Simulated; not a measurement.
Input (B3LYP-D3(BJ)/def2-TZVP):

Input:
```yaml
crystal:
  periodic: [false, false, false]
  atoms:
    - {symbol: C, position_ang: [-0.00057004, -0.31181269, 0.74007182]}
    - {symbol: N, position_ang: [0.02938010, 0.91168497, 0.00335163]}
    - {symbol: C, position_ang: [-0.01933190, -0.30575827, -0.74234220]}
    - {symbol: H, position_ang: [-0.91576511, -0.64498574, 1.27877186]}
    - {symbol: H, position_ang: [-0.94790174, -0.63461530, -1.26041085]}
    - {symbol: H, position_ang: [0.90477721, -0.70356922, 1.25549129]}
    - {symbol: H, position_ang: [0.87264057, -0.69319879, -1.28369143]}
basis:
  gaussian:
    orbitals: def2-TZVP
hamiltonian:
  xc: b3lyp
  dispersion: d3bj
total_charge: -1
phonons: {temperatures: {t_min: 298.15, t_max: 298.15, t_step: 100}}
```

Output:

```
Functional definition: B3LYP
integrals: 0.03 GiB planned
691 factors; their error is unknown
mean field: 0.33 GiB planned
mean field evaluation 1: about -3625.9407 eV, gradient 3.0e1 eV
mean field evaluation 2: about -3620.6047 eV, gradient 5.6e1 eV
mean field evaluation 4: about -3628.2394 eV, gradient 3.5e0 eV
mean field evaluation 8: about -3628.2555 eV, gradient 3.6e-2 eV
mean field evaluation 16: about -3628.2555 eV, gradient 8.4e-6 eV
mean field -3628.25552066 eV, -133.3359310643 hartree, gradient 5.3e-6 eV, S^2 0.000000; 0 other end points of the search recorded, 0 dependent functions left out
the calculation of the forces begins
reference -3628.25573023 eV, -133.3359387659 hartree; 12, 12 occupied and 105, 105 virtual orbitals, 691 factors
these checks for a lower state are left out or cut short: stability, starts, cluster_reference, orbital_swaps, neighbouring_geometries, increment
integrals: 0.03 GiB planned
691 factors; their error is unknown
mean field: 0.33 GiB planned
mean field -3628.25544106 eV, -133.3359281389 hartree, gradient 1.6e-6 eV, S^2 0.000000; 0 other end points of the search recorded, 0 dependent functions left out
the calculation of the forces begins
reference -3628.25565075 eV, -133.3359358451 hartree; 12, 12 occupied and 105, 105 virtual orbitals, 691 factors
these checks for a lower state are left out or cut short: stability, starts, cluster_reference, orbital_swaps, neighbouring_geometries, increment
integrals: 0.03 GiB planned
691 factors; their error is unknown
mean field: 0.33 GiB planned
mean field evaluation 32: about -3628.2554 eV, gradient 1.6e-6 eV
mean field -3628.25544178 eV, -133.3359281655 hartree, gradient 1.6e-6 eV, S^2 0.000000; 0 other end points of the search recorded, 0 dependent functions left out
the calculation of the forces begins
reference -3628.25565123 eV, -133.3359358627 hartree; 12, 12 occupied and 105, 105 virtual orbitals, 691 factors
these checks for a lower state are left out or cut short: stability, starts, cluster_reference, orbital_swaps, neighbouring_geometries, increment
integrals: 0.03 GiB planned
691 factors; their error is unknown
mean field: 0.33 GiB planned
mean field -3628.25538148 eV, -133.3359259494 hartree, gradient 1.5e-6 eV, S^2 0.000000; 0 other end points of the search recorded, 0 dependent functions left out
the calculation of the forces begins
reference -3628.25559100 eV, -133.3359336495 hartree; 12, 12 occupied and 105, 105 virtual orbitals, 691 factors
these checks for a lower state are left out or cut short: stability, starts, cluster_reference, orbital_swaps, neighbouring_geometries, increment
integrals: 0.03 GiB planned
691 factors; their error is unknown
mean field: 0.33 GiB planned
mean field -3628.25536817 eV, -133.3359254606 hartree, gradient 1.6e-6 eV, S^2 0.000000; 0 other end points of the search recorded, 0 dependent functions left out
the calculation of the forces begins
reference -3628.25557779 eV, -133.3359331638 hartree; 12, 12 occupied and 105, 105 virtual orbitals, 691 factors
these checks for a lower state are left out or cut short: stability, starts, cluster_reference, orbital_swaps, neighbouring_geometries, increment
integrals: 0.03 GiB planned
691 factors; their error is unknown
mean field: 0.33 GiB planned
mean field -3628.25546434 eV, -133.3359289948 hartree, gradient 1.6e-6 eV, S^2 0.000000; 0 other end points of the search recorded, 0 dependent functions left out
the calculation of the forces begins
reference -3628.25567379 eV, -133.3359366919 hartree; 12, 12 occupied and 105, 105 virtual orbitals, 691 factors
these checks for a lower state are left out or cut short: stability, starts, cluster_reference, orbital_swaps, neighbouring_geometries, increment
integrals: 0.03 GiB planned
691 factors; their error is unknown
mean field: 0.33 GiB planned
mean field -3628.25544983 eV, -133.3359284615 hartree, gradient 1.6e-6 eV, S^2 0.000000; 0 other end points of the search recorded, 0 dependent functions left out
the calculation of the forces begins
reference -3628.25565953 eV, -133.3359361677 hartree; 12, 12 occupied and 105, 105 virtual orbitals, 691 factors
these checks for a lower state are left out or cut short: stability, starts, cluster_reference, orbital_swaps, neighbouring_geometries, increment
integrals: 0.03 GiB planned
691 factors; their error is unknown
mean field: 0.33 GiB planned
mean field evaluation 64: about -3628.2551 eV, gradient 4.7e-1 eV
mean field -3628.25545262 eV, -133.3359285637 hartree, gradient 1.6e-6 eV, S^2 0.000000; 0 other end points of the search recorded, 0 dependent functions left out
the calculation of the forces begins
reference -3628.25566215 eV, -133.3359362640 hartree; 12, 12 occupied and 105, 105 virtual orbitals, 691 factors
these checks for a lower state are left out or cut short: stability, starts, cluster_reference, orbital_swaps, neighbouring_geometries, increment
integrals: 0.03 GiB planned
691 factors; their error is unknown
mean field: 0.33 GiB planned
mean field -3628.25546377 eV, -133.3359289736 hartree, gradient 1.6e-6 eV, S^2 0.000000; 0 other end points of the search recorded, 0 dependent functions left out
the calculation of the forces begins
reference -3628.25567338 eV, -133.3359366766 hartree; 12, 12 occupied and 105, 105 virtual orbitals, 691 factors
these checks for a lower state are left out or cut short: stability, starts, cluster_reference, orbital_swaps, neighbouring_geometries, increment
integrals: 0.03 GiB planned
691 factors; their error is unknown
mean field: 0.33 GiB planned
mean field -3628.25550081 eV, -133.3359303349 hartree, gradient 1.6e-6 eV, S^2 0.000000; 0 other end points of the search recorded, 0 dependent functions left out
the calculation of the forces begins
reference -3628.25571038 eV, -133.3359380363 hartree; 12, 12 occupied and 105, 105 virtual orbitals, 691 factors
these checks for a lower state are left out or cut short: stability, starts, cluster_reference, orbital_swaps, neighbouring_geometries, increment
integrals: 0.03 GiB planned
691 factors; their error is unknown
mean field: 0.33 GiB planned
mean field -3628.25550665 eV, -133.3359305496 hartree, gradient 1.6e-6 eV, S^2 0.000000; 0 other end points of the search recorded, 0 dependent functions left out
the calculation of the forces begins
reference -3628.25571623 eV, -133.3359382515 hartree; 12, 12 occupied and 105, 105 virtual orbitals, 691 factors
these checks for a lower state are left out or cut short: stability, starts, cluster_reference, orbital_swaps, neighbouring_geometries, increment
integrals: 0.03 GiB planned
691 factors; their error is unknown
mean field: 0.33 GiB planned
mean field evaluation 96: about -3628.2555 eV, gradient 1.6e-6 eV
mean field -3628.25550458 eV, -133.3359304735 hartree, gradient 1.6e-6 eV, S^2 0.000000; 0 other end points of the search recorded, 0 dependent functions left out
the calculation of the forces begins
reference -3628.25571417 eV, -133.3359381757 hartree; 12, 12 occupied and 105, 105 virtual orbitals, 691 factors
these checks for a lower state are left out or cut short: stability, starts, cluster_reference, orbital_swaps, neighbouring_geometries, increment
integrals: 0.03 GiB planned
691 factors; their error is unknown
mean field: 0.33 GiB planned
mean field -3628.25547843 eV, -133.3359295123 hartree, gradient 1.6e-6 eV, S^2 0.000000; 0 other end points of the search recorded, 0 dependent functions left out
the calculation of the forces begins
reference -3628.25568799 eV, -133.3359372134 hartree; 12, 12 occupied and 105, 105 virtual orbitals, 691 factors
Total energy: -3628.40807801 eV, -133.3415374434 hartree
Atom 0 at    -0.000570    -0.311813     0.740072 Å, force     0.000010     0.000100     0.000560 eV/Å
Atom 1 at     0.029380     0.911685     0.003352 Å, force    -0.000006    -0.000192    -0.000001 eV/Å
Atom 2 at    -0.019332    -0.305758    -0.742342 Å, force    -0.000004     0.000105    -0.000559 eV/Å
Atom 3 at    -0.915765    -0.644986     1.278772 Å, force     0.000072    -0.000005    -0.000059 eV/Å
Atom 4 at    -0.947902    -0.634615    -1.260411 Å, force     0.000074    -0.000006     0.000057 eV/Å
Atom 5 at     0.904777    -0.703569     1.255491 Å, force    -0.000074    -0.000001    -0.000057 eV/Å
Atom 6 at     0.872641    -0.693199    -1.283691 Å, force    -0.000073    -0.000001     0.000059 eV/Å
Dipole moment:    -0.015789    -0.489944    -0.001801 e Å
Vibrations: 777.27 807.70 875.32 949.88 1052.42 1063.32 1097.27 1131.84 1244.30 1493.33 1521.92 2716.18 2736.21 2769.08 2789.71 cm⁻¹, zero-point energy 1.427417 eV
```

It need not be the lowest isomer of its formula. Whether it binds its extra electron was not tested at this geometry.
